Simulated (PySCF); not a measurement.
# Highest orbital energy against ionisation energy along the alkali metals

Calculated with PySCF 2.14, no spin-orbit coupling. Each cell gives −ε(HOMO) / ΔSCF in eV; NIST values include spin-orbit coupling, (s) semi-empirical, (t) theoretical.

| species | UHF | LDA | PBE | PBE0 | r2SCAN | NIST (lowest levels) |
| --- | --- | --- | --- | --- | --- | --- |
| Li (aug-cc-pVDZ-DK, spin-free X2C) | 5.342 / 5.342 | 3.172 / 5.451 | 3.244 / 5.577 | 3.839 / 5.564 | 3.280 / 5.385 | 5.392 |
| K (aug-cc-pVDZ-X2C, spin-free X2C) | 4.028 / 4.019 | 2.660 / 4.515 | 2.568 / 4.444 | 3.008 / 4.379 | 2.589 / 4.244 | 4.341 |
| Rb (aug-cc-pVDZ-X2C, spin-free X2C) | 3.814 / 3.803 | 2.581 / 4.365 | 2.469 / 4.264 | 2.884 / 4.193 | 2.493 / 4.074 | 4.177 |
| Cs (aug-cc-pVDZ-X2C, spin-free X2C) | 3.493 / 3.480 | 2.426 / 4.069 | 2.305 / 3.956 | 2.683 / 3.883 | 2.335 / 3.765 | 3.894 |
| Fr (aug-cc-pVDZ-X2C, spin-free X2C) | 3.600 / 3.578 | 2.512 / 4.242 | 2.373 / 4.104 | 2.768 / 4.028 | 2.425 / 3.918 | 4.073 |

How far is −ε(HOMO) from ΔSCF on average for each method, and why?

UHF 0.01 eV; LDA -1.86 eV; PBE -1.88 eV; PBE0 -1.37 eV; r2SCAN -1.65 eV. Hartree-Fock orbital energies lack relaxation and so exceed the ΔSCF value; semilocal functionals have convex E(N) from self-interaction, so their HOMO lies far too high; exact exchange moves hybrids part of the way back.

Time and hardware: 3 of the runs behind this (PySCF) took 0.04 to 0.34 s of wall time each, on one thread of Arm Neoverse V1. The hosts were shared with other jobs. Work shared with other runs, such as the integrals, isn't counted.
